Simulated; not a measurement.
Born–Oppenheimer molecular dynamics of BFH₃N (6 atoms, charge 0, multiplicity 1). It starts from a relaxed structure.

All numbers below come from an electronic-structure code, RKS PBE/def2-mTZVP.

- ensemble: NVE (velocity Verlet)
- time step: 4 fs
- steps asked: 40
- starting velocities drawn for: 2000 K
- seed: 844194

First frame:

```xyz
6
Properties=species:S:1:pos:R:3
B -0.069 -0.018 -0.029
H 0.000 -0.451 1.089
F 1.051 0.467 -0.615
N -1.276 -0.003 -0.737
H -2.145 -0.353 -0.347
H -1.363 0.358 -1.685
```

(1) What does the run give?

(2) What happens to the structure?

(3) How do temperature and energy run in time?

Answers

(1) All steps were run.

* steps done: 40
* time covered: 160 fs
* mean temperature over the second half: 250544 K
* spread of the potential energy over the second half: 9.7 meV per atom
* mean potential energy of the second half above the start: 5057.2 meV per atom

The conserved energy changed by up to 26000 meV per atom, so the integration failed: the time step of 4 fs is too long for the fastest motions that this run met, and the later frames carry no physical meaning.

(2) Parted: B1–H2 1.20 → 30.61 Å, B1–F3 1.35 → 3.95 Å, B1–N4 1.40 → 13.36 Å, N4–H5 1.02 → 200.03 Å, N4–H6 1.02 → 141.30 Å. It ends as B + F + H + H + H + N. Pairs count as bonded within 1.25 times the sum of covalent radii (0.12 Å more for H–H). Another seed would give other details.

(3) 
| time (fs) | T (K) | potential energy less start (eV) | conserved less start (meV/atom) |
| --- | --- | --- | --- |
| 0 | 2000 | 0.000 | 0.00 |
| 8 | 126313 | 13.133 | 12901.24 |
| 16 | 263452 | 21.998 | 26196.49 |
| 24 | 260364 | 25.386 | 26495.09 |
| 32 | 255032 | 28.045 | 26478.75 |
| 40 | 252899 | 29.134 | 26476.50 |
| 48 | 251841 | 29.676 | 26475.69 |
| 56 | 251269 | 29.970 | 26475.34 |
| 64 | 250940 | 30.139 | 26475.17 |
| 72 | 250741 | 30.242 | 26475.09 |
| 80 | 250615 | 30.306 | 26475.05 |
| 88 | 250534 | 30.348 | 26475.02 |
| 96 | 250482 | 30.375 | 26475.01 |
| 104 | 250452 | 30.390 | 26475.01 |
| 112 | 250441 | 30.396 | 26475.01 |
| 120 | 250446 | 30.393 | 26475.01 |
| 128 | 250470 | 30.381 | 26475.01 |
| 136 | 250515 | 30.358 | 26475.02 |
| 144 | 250586 | 30.321 | 26475.04 |
| 152 | 250695 | 30.265 | 26475.06 |
| 160 | 250864 | 30.178 | 26475.12 |

Run time: 9 min on 1 thread of Arm Neoverse V2, with other jobs on the host, peak memory 0.099 GiB.
